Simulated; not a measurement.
Input (PBE/def2-TZVPD):

Input:
```yaml
crystal:
  periodic: [false, false, false]
  atoms:
    - {symbol: O, position_ang: [0.06462128, 0.00157913, 0.02700513]}
    - {symbol: H, position_ang: [0.00178962, 0.80279151, -0.53584283]}
    - {symbol: H, position_ang: [0.01908461, -0.83637053, -0.48137831]}
    - {symbol: H, position_ang: [-0.53784446, 0.02094599, 0.80118010]}
basis:
  gaussian:
    orbitals: def2-TZVPD
hamiltonian:
  xc: {name: PBE}
total_charge: 1
output: {forces: true}
```

Output:

```
Functional definition: PBE
integrals: 0.01 GiB planned
337 factors; their error is unknown
mean field: 0.10 GiB planned
mean field evaluation 1: about -2067.7043 eV, gradient 1.1e2 eV
mean field evaluation 2: about -2029.0347 eV, gradient 1.7e2 eV
mean field evaluation 4: about -2085.8154 eV, gradient 1.3e0 eV
mean field evaluation 8: about -2085.8084 eV, gradient 2.2e-2 eV
mean field -2085.80841706 eV, -76.6520455151 hartree, gradient 4.7e-5 eV, S^2 0.000000; 0 other end points of the search recorded, 0 dependent functions left out
the calculation of the forces begins
reference -2085.80844203 eV, -76.6520464329 hartree; 5, 5 occupied and 62, 62 virtual orbitals, 337 factors
Total energy: -2085.80844203 eV, -76.6520464329 hartree
Atom 0 at     0.064621     0.001579     0.027005 Å, force     0.391923     0.009577     0.163784 eV/Å
Atom 1 at     0.001790     0.802792    -0.535843 Å, force    -0.076526     0.247626    -0.198754 eV/Å
Atom 2 at     0.019085    -0.836371    -0.481378 Å, force    -0.071153    -0.261826    -0.181821 eV/Å
Atom 3 at    -0.537844     0.020946     0.801180 Å, force    -0.244244     0.004623     0.216791 eV/Å
Dipole moment:    -0.250854    -0.006130    -0.104832 e Å
```
